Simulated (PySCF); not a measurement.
# Telling isomers of C4H11N apart by NMR

Theoretical values (PySCF 2.14.0 with density-fitted response routines): J: B3LYP/pcJ-1 (spin–dipole term left out of most H,H and C,H couplings), GIAO PBE0/pcSseg-1 shieldings, structure optimised with PBE0-D3(BJ)/def2-SVP. Relativity neglected, one conformer, in vacuum, fast rotation and ring inversion assumed for equivalent nuclei.

Chemical shifts δ = σref − σ; TMS for 1H and 13C, all at this level. Multiplet labels drop J under 1 Hz and among equivalent protons, and merge close values. Unscaled 3J(H,H) run several per cent high. Shifts are as computed. Against solution values, carbons near 30 ppm lie about +2 ppm off and those near 130 ppm about +5 ppm. Of 1211 compounds with measured shifts, 218 miss one by over three times the rms of a fit or turn the order of signals round; such compounds aren't used in these exercises. Across acyclic CH2–CH2 and CH–CH2 bonds, 3J(H,H) assumes equally populated rotamers. OH and NH positions are gas-phase values without hydrogen bonding to other molecules.

(1) Tabulate the signals of `CNC(C)C`, `CC(C)(C)N`, `CC(C)CN` and their relative energies.

(2) What is the quickest way to tell CC(C)(C)N from CC(C)CN?

(3) What is the quickest way to tell CNC(C)C from CC(C)CN?

(4) What is the quickest way to tell CNC(C)C from CC(C)(C)N?

## Answers

(1) 
```tsv
SMILES	carbon types	δC	δH	E rel. (kcal/mol)
CNC(C)C	1×CH 3×CH3	51.8, 36.0, 24.2	2.41 (s, 3H), 2.36 (sept, 1H), 0.97 (d, 6H), -0.20 (br s, 1H)	8.3
CC(C)(C)N	1×C 3×CH3	46.3, 34.1	1.07 (s, 9H), 0.25 (br s, 2H)	0.0
CC(C)CN	1×CH 1×CH2 2×CH3	53.4, 33.4, 21.8	2.38 (d, 2H), 1.12 (sept of t, 1H), 0.99 (d, 6H), 0.14 (br s, 2H)	3.7
```

Energies are electronic energies at PBE0/pcSseg-1 on these geometries, without zero-point or thermal terms, each for the one conformer computed, which needn't be the lowest.

(2) Count the carbon signals: 2 against 3. The first has a fully substituted sp3 carbon bonded to N (C) at 46.3 ppm, the second an sp3 CH2 bonded to N at 53.4 ppm. In the proton spectra the most deshielded non-exchanging signals are 1.07 (s, 9H) and 2.38 (d, J = 6.5 Hz, 2H).

(3) Both give the same number of carbon signals, but DEPT or the intensities differ. The first has an sp3 CH bonded to N at 51.8 ppm, the second an sp3 CH2 bonded to N at 53.4 ppm.

(4) Count the carbon signals: 3 against 2. The first has an sp3 CH bonded to N at 51.8 ppm, the second a fully substituted sp3 carbon bonded to N (C) at 46.3 ppm. In the proton spectra the most deshielded non-exchanging signals are 2.41 (s, 3H) and 1.07 (s, 9H).

Wall times with 16 atoms in the input: PBE0/pcSseg-1 NMR shielding (3 runs), 12 to 18 s each; B3LYP/pcJ-1 indirect spin-spin coupling (3 runs), 36 to 56 s each. They ran on one thread (processor not recorded). The times give a sense of scale, and aren't a controlled comparison.
